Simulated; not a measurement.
Input file:

```yaml
crystal:
  periodic: [false, false, false]
  atoms:
    - {symbol: Ge, position_ang: [0.030694, 0.000000, 0.303527]}
    - {symbol: C, position_ang: [-0.061588, 0.000000, -1.618867]}
    - {symbol: H, position_ang: [-0.645657, 1.257889, 0.901692]}
    - {symbol: H, position_ang: [-0.645656, -1.257890, 0.901692]}
    - {symbol: H, position_ang: [0.825261, 0.000000, -2.241892]}
    - {symbol: H, position_ang: [-1.012086, 0.000000, -2.145491]}
basis:
  gaussian: {orbitals: cc-pVDZ}
magnetization: {spin_polarized: true, initial_magnetization: 2}
correlation: {method: bccd, electrons: outside_noble_gas}
scf: {omitted_lower_state_checks: [cluster_reference]}
output: {forces: true}
```

```sh
$ dft run in.yaml --threads 1 --pin off --events-out ev --progress --plain --max-ram 2393MiB
```

The program prints:

```
these checks for a lower state are left out or cut short: cluster_reference
631 factors; integrals over basis functions are off by at most 1.2e-3 eV
mean field evaluation 1: about -57562.7973 eV, gradient 1.2e1 eV
mean field evaluation 2: about -57562.7996 eV, gradient 1.2e1 eV
mean field evaluation 4: about -57564.2157 eV, gradient 1.8e0 eV
mean field evaluation 8: about -57564.2586 eV, gradient 2.8e-4 eV
mean field -57564.25858220 eV, -2115.4474844400 hartree, gradient 2.5e-6 eV, S^2 2.012693; 0 other end points of the search recorded, 0 dependent functions left out
15 core orbitals not correlated: weight in the atoms' cores, before any rotation towards them, 0.999 or more for the frozen orbitals, at most 0.000 for the correlated occupied ones
reference -57564.25858220 eV, -2115.4474844400 hartree; 7, 5 occupied and 39, 41 virtual orbitals, 631 factors
second order -5.39887823 eV of doubles, -0.00000000 eV of singles
cycle   1  -6.16313311 eV  change   -7.6e-1 eV  update   6.3e-2
cycle   2  -6.42050747 eV  change   -2.6e-1 eV  update   2.3e-2
cycle   3  -6.43814252 eV  change   -1.8e-2 eV  update   8.6e-3
cycle   4  -6.43564867 eV  change    2.5e-3 eV  update   3.7e-3
cycle   5  -6.43511609 eV  change    5.3e-4 eV  update   1.5e-3
cycle   6  -6.43519554 eV  change   -7.9e-5 eV  update   4.8e-4
cycle   7  -6.43524615 eV  change   -5.1e-5 eV  update   2.0e-4
cycle   8  -6.43528505 eV  change   -3.9e-5 eV  update   7.6e-5
cycle   9  -6.43525118 eV  change    3.4e-5 eV  update   2.9e-5
cycle  10  -6.43524605 eV  change    5.1e-6 eV  update   1.0e-5
cycle  11  -6.43524363 eV  change    2.4e-6 eV  update   3.6e-6
cycle  12  -6.43524247 eV  change    1.2e-6 eV  update   1.2e-6
the calculation of the forces begins
Total energy: -57570.69382467 eV, -2115.6839752388 hartree
Atom 0 at     0.030694     0.000000     0.303527 Å, force     0.080234     0.000000     0.410541 eV/Å
Atom 1 at    -0.061588     0.000000    -1.618867 Å, force     0.001975    -0.000000     0.069221 eV/Å
Atom 2 at    -0.645657     1.257889     0.901692 Å, force    -0.035150     0.063745     0.047196 eV/Å
Atom 3 at    -0.645656    -1.257890     0.901692 Å, force    -0.035150    -0.063745     0.047196 eV/Å
Atom 4 at     0.825261     0.000000    -2.241892 Å, force     0.411446     0.000000    -0.318302 eV/Å
Atom 5 at    -1.012086     0.000000    -2.145491 Å, force    -0.423355    -0.000000    -0.255851 eV/Å
Dipole moment:     0.020664     0.000000    -0.124200 e Å
Checks for a lower state left out: cluster_reference
```

Forces (eV/Å):
```
Ge   0.080  0.000  0.411
C    0.002  0.000  0.069
H   -0.035  0.064  0.047
H   -0.035 -0.064  0.047
H    0.411  0.000 -0.318
H   -0.423  0.000 -0.256
```

Ran on 1 thread of Arm Neoverse V2, shared host: 6 s wall, 0.26 GiB peak host memory.
